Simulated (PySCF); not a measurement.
The vertical singlet excitations below were computed for one of the candidates. Method: PySCF, TDDFT CAM-B3LYP/def2-SVPD, vertical, gas phase, core orbitals frozen in the response. Geometries: GFN2-xTB, one conformer each.

| state | ν̃ (cm⁻¹) | f | main configurations (H = HOMO, L = LUMO) |
| --- | --- | --- | --- |
| S1 | 34080 | 0.0001 | H→L (91%) |
| S2 | 56680 | 0.028 | H→L+1 (73%), H→L+3 (16%) |
| S3 | 60060 | 0.0026 | H-1→L (94%) |
| S4 | 62940 | 0.015 | H-3→L (57%), H→L+4 (20%), H→L+2 (14%) |
| S5 | 63060 | 0.0042 | H→L+3 (60%), H→L+1 (19%) |
| S6 | 63320 | 0.015 | H→L+2 (49%), H-3→L (21%), H-2→L (18%) |
| S7 | 63740 | 0.0022 | H→L+4 (56%), H→L+3 (12%), H→L+2 (12%) |
| S8 | 66350 | 0.036 | H-2→L (74%), H→L+2 (13%) |

Triplets computed (Tamm–Dancoff): 3.69, 6.04, 6.91 eV.

Problem. Which structure fits? All have the formula C5H8O.
A. `C=C(C=O)CC`
B. `C[C@@H]1CCC1=O`
C. `C=C/C=C\CO`

Solution. B. Its S1 lies at 4.23 eV; the nearest of the others has S1 at 3.86 eV. S1 is HOMO→LUMO (91%). Löwdin shares by element: HOMO oxygen 50%, carbon 41% or more; LUMO carbon 48% or more, oxygen 26% (atoms not listed hold the other 25%). At the same level the other candidates give, for their lowest levels:
- `C=C(C=O)CC`: 3.86 eV (f 0.000); 6.06 eV (f 0.317); 7.00 eV (f 0.001); 7.33 eV (f 0.000); 7.54 eV (f 0.028); T1 3.33 eV; HOMO -9.07, LUMO -0.70 eV
- `C=C/C=C\CO`: 5.61 eV (f 0.639); 6.58 eV (f 0.003); 6.62 eV (f 0.029); 6.88 eV (f 0.021); 6.96 eV (f 0.019); T1 3.11 eV; HOMO -7.97, LUMO 0.04 eV

Cost: 3 timed runs behind this (TDDFT CAM-B3LYP/def2-SVPD; inputs of 14 atoms) took 25 to 44 s of wall time each, on one thread (processor not recorded).
